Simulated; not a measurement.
Two isomers of C5H10: A = `C[C@H]1C[C@@H]1C`, B = `C=CC(C)C`.

Calculated with an electronic-structure code (gas phase, PBE0-D4/def2-TZVP geometries, no zero-point term in ΔE). CCSD(T)/CBS adds triple-zeta CCSD(T) − MP2 to the extrapolated MP2 energy (def2 sets, frozen cores). Functionals use def2-TZVPP. B3LYP here is the variant with VWN-RPA as its local correlation; programs differ in this. One conformer a species, not always the lowest.

Q: Which is lower in electronic energy at CCSD(T)/CBS, and by how much? (Estimate.)

A: The calculation gave: B, by 22.1 kJ/mol.

Q: Give E(B) − E(A) in kJ/mol with ωB97M-V, PBE-D4, B2PLYP, MP2/def2-TZVPP, CCSD(T)/def2-TZVPP, B3LYP, PBE0-D4. (Estimate.)

A: Computed: ωB97M-V -13.4, PBE-D4 -8.5, B2PLYP -20.4, MP2/def2-TZVPP -10.4, CCSD(T)/def2-TZVPP -20.7, B3LYP -22.0, PBE0-D4 -2.7. None reverses the order clearly.

Largest T1 diagnostic: 0.009.

From PBE to PBE0 (25 % exact exchange), in def2-TZVPP and without D4, E(B) − E(A) moves by +5.6 kJ/mol. In def2-TZVPP, CCSD(T) changes the Hartree–Fock value by +5.3 kJ/mol (the triples alone add −1.7 kJ/mol) and MP2 changes it by +15.6 kJ/mol.

Wall times of runs on species here (15 atoms): PBE-D4/def2-TZVPP single point (2 runs), 3.7 to 5 s each; CCSD(T)/def2-TZVPP single point (2 runs), 17 to 20 min each. They ran on 4 threads of Arm Neoverse N1 or Arm Neoverse V1. The hosts were shared with other jobs. The program was a development build.
